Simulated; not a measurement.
hcp Pb (model structure): properties by level of theory

```csv
level (code),lattice constant a (Å),lattice parameter c (Å)
PBE,3.533,5.899
PBEsol,3.459,5.775
PBE-D3(BJ),3.478,5.796
PBE-D4,3.478,5.796
rVV10,3.551,5.921
r²SCAN,3.496,5.865
```

Caveats: a distance lies near a switch of the dispersion term, which can move the cell (PBE-D3(BJ), PBE-D4). The PBE-D4 relaxation stayed at the PBE-D3(BJ) cell, with a small stress of 0.03 GPa left, so the two levels' agreement to the last digit is no independent result. The program's density-functional and Hartree–Fock values are scalar-relativistic unless marked +SOC, with PAW data made under PBE.

Static lattice: no zero-point or thermal effects.

A model structure was made by putting elements into a prototype or built by hand; it is no filed structure, need not be a known phase, and can be a saddle point held by its symmetry.

The program is a quantum-chemistry and plane-wave code.
